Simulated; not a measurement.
How the work function of the (0001) face of hcp Zn moves with the method

No measured value is used here.

**Question.** Put these levels in order of the work function of the (0001) face that they give for hcp Zn, smallest first: LDA, PBE, PBEsol.

**Answer.** PBE (4.10 eV), PBEsol (4.23 eV), LDA (4.45 eV)

Computed faces are unreconstructed. Each level is taken at its own relaxed cell. The program's density-functional and Hartree–Fock values are scalar-relativistic unless marked +SOC, with PAW data made under PBE.
